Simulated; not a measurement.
## Molecular dynamics of BH3S2

Input:

```yaml
crystal:
  periodic: [false, false, false]
  atoms:
    - { symbol: B, position_ang: [-0.6974, -0.028, -0.6302] }
    - { symbol: S, position_ang: [0.7738, -0.9964, 0.6954] }
    - { symbol: S, position_ang: [0.0695, 1.4292, -1.0397] }
    - { symbol: H, position_ang: [1.2474, 0.5983, 0.0237] }
    - { symbol: H, position_ang: [-1.6808, -0.5968, -0.8331] }
    - { symbol: H, position_ang: [0.2875, -0.4063, 1.7838] }
magnetization:
  spin_polarized: true
basis:
  gaussian: { orbitals: def2-SVP }
hamiltonian:
  xc: b3lyp
  dispersion: d4
md:
  timestep: 0.5
  n_steps: 150
  ensemble: nve
  temperature: 1000.0
  initial_velocities: maxwell_boltzmann
  seed: 349049
```

Launched with:

```bash
$ dft run input.yaml --threads 1 --pin off --max-ram 2048MiB --backend cpu --events-out ev --progress --plain --runs-dir out
```

It starts from a rough guess of a transition structure, not a stationary point.

Output, in part (step lines, the closing report, with atoms numbered from 0):

```
md step     0: t =     0.00 fs  T =  1000.0 K  F+E_penalty+E_count = -22389.19130807 eV  E_kin = 0.517040 eV  conserved = -22388.67426808 eV  (28 SCF iters)
[... lines left out ...]
Total energy: -22389.69401474 eV, -822.8060787621 hartree
Atom 0 at    -0.738431     0.330214    -0.861188 Å, force     1.055292     2.115777    -0.745027 eV/Å
Atom 1 at     0.942779    -1.404413     1.028602 Å, force     2.617650     1.155035     0.133187 eV/Å
Atom 2 at    -0.135299     1.768668    -1.346404 Å, force    -0.350937    -0.738091     0.326730 eV/Å
Atom 3 at     2.223938    -0.624169     1.143734 Å, force    -2.312764    -1.385057    -0.219271 eV/Å
Atom 4 at    -1.202992    -0.670600    -0.621456 Å, force    -0.889593    -1.306839     0.270928 eV/Å
Atom 5 at     0.412457    -0.771478     2.086497 Å, force    -0.119648     0.159175     0.233453 eV/Å
Dipole moment:     0.070045    -0.218583     0.377427 e Å
```

The steps, from the saved trajectory:

| time (fs) | T (K) | potential energy less start (eV) | conserved less start (meV/atom) |
| --- | --- | --- | --- |
| 0 | 1000 | 0.000 | 0.00 |
| 2.5 | 1041 | -0.022 | -0.06 |
| 5 | 845 | 0.080 | -0.07 |
| 7.5 | 396 | 0.313 | 0.06 |
| 10 | 218 | 0.405 | 0.09 |
| 12.5 | 471 | 0.274 | 0.02 |
| 15 | 898 | 0.052 | -0.12 |
| 17.5 | 938 | 0.031 | -0.09 |
| 20 | 678 | 0.167 | 0.08 |
| 22.5 | 799 | 0.104 | 0.08 |
| 25 | 1257 | -0.135 | -0.34 |
| 27.5 | 997 | 0.003 | 0.30 |
| 30 | 1604 | -0.316 | -0.61 |
| 32.5 | 1278 | -0.144 | 0.00 |
| 35 | 1029 | -0.014 | 0.09 |
| 37.5 | 1467 | -0.243 | -0.24 |
| 40 | 1291 | -0.151 | -0.12 |
| 42.5 | 1558 | -0.291 | -0.46 |
| 45 | 1624 | -0.324 | -0.12 |
| 47.5 | 1282 | -0.145 | 0.10 |
| 50 | 1625 | -0.324 | -0.09 |
| 52.5 | 1655 | -0.341 | -0.48 |
| 55 | 1557 | -0.288 | -0.09 |
| 57.5 | 2044 | -0.542 | -0.28 |
| 60 | 1685 | -0.354 | 0.07 |
| 62.5 | 1916 | -0.473 | 0.03 |
| 65 | 2143 | -0.595 | -0.75 |
| 67.5 | 1512 | -0.263 | 0.36 |
| 70 | 2197 | -0.622 | -0.46 |
| 72.5 | 1723 | -0.373 | 0.13 |
| 75 | 1972 | -0.502 | 0.03 |

The run went to its last step. The conserved energy stayed within 0.77 meV per atom of its start (net change 0.028 meV per atom), so the integration is sound. The kinetic energy rose, since the run started high on the potential surface and went downhill. It ends in pieces (BHS + H2S), so much of that is their flight and rotation, not heat. A run of 0.075 ps of so small a system gives no equilibrium averages. The orbitals were unrestricted but ended closed-shell.

The planned step would form S2–H4 and break B1–S2, S3–H4. These pairs go: S2–H4 1.79 → 1.50 Å, B1–S2 2.20 → 3.07 Å, S3–H4 1.79 → 4.18 Å. In the last frame they stand as after the step (other bonds may differ from the relaxed reactants and products). It ends as BHS + H2S. Pairs count as bonded within 1.25 times the sum of covalent radii (0.12 Å more for H–H).

Last frame:

```xyz
6
Properties=species:S:1:pos:R:3
B -0.738 0.330 -0.861
S 0.943 -1.404 1.029
S -0.135 1.769 -1.346
H 2.224 -0.624 1.144
H -1.203 -0.671 -0.622
H 0.412 -0.771 2.087
```

The run took 8.2 min on 1 thread of Arm Neoverse V1, with other jobs on the host, peak memory 0.15 GiB.
